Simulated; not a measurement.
Reaction (substitution at a C–C bond): `NCC1CO1` + NH₃ → `NCN` + `C1CO1`

Program: an electronic-structure code. Geometries: PBE0-D4/def2-TZVP. ΔE: electronic, gas phase. CCSD(T)/CBS is the MP2 limit (def2-TZVPP, def2-QZVPP) plus CCSD(T) − MP2 in def2-TZVPP, frozen cores. This one scheme is used for every species. DFT in def2-TZVPP. B3LYP here is the variant with VWN-RPA as its local correlation; programs differ in this. Each species was taken in one conformer, which may not be the lowest.

| level | ΔE (kJ/mol) |
| --- | --- |
| PBE-D4 | 37.5 |
| ωB97X-V | 37.4 |
| B2PLYP | 36.6 |
| B3LYP | 32.4 |
| SCS-MP2/def2-TZVPP | 39.8 |
| CCSD/def2-TZVPP | 39.2 |
| CCSD(T)/def2-TZVPP | 40.8 |
| HF/CBS(def2) | 30.7 |

(1) What does CCSD(T)/CBS give? (An estimate is asked.)

Largest T1 diagnostic among the species: 0.011.

## Answers

(1) The program gave: +41.9 kJ/mol. The listed levels differ from it by -4.4, -4.5, -5.3, -9.5, -2.1, -2.7, -1.1, -11.2 kJ/mol.

In def2-TZVPP, CCSD(T) changes the Hartree–Fock value by +10.0 kJ/mol (the triples alone add +1.6 kJ/mol) and MP2 changes it by +13.1 kJ/mol. The D4 term adds +4.4 kJ/mol with B3LYP and +2.7 kJ/mol with PBE0; it sums over pairs of atoms, weighted by their polarisabilities, and B3LYP, whose exchange is more repulsive, gets the larger term.

CCSD(T)/CBS has its own doubt, a few kJ/mol and more with outer-core shells, so smaller differences from it don't rank the levels.

Wall times of runs on species here (4 to 12 atoms): PBE-D4/def2-TZVPP single point (4 runs), 1 to 1.9 s each on 2 to 4 threads; wB97X-V/def2-TZVPP single point (4 runs), 1.9 to 6 s each on 2 to 4 threads; CCSD(T)/def2-QZVPP single point, 10 s on 2 threads; CCSD(T)/def2-TZVPP single point (4 runs), 1.6 to 45 s each on 2 to 4 threads. They ran on various AMD EPYC and Arm Neoverse processors (where recorded). Some hosts were shared, and the program was a development build.
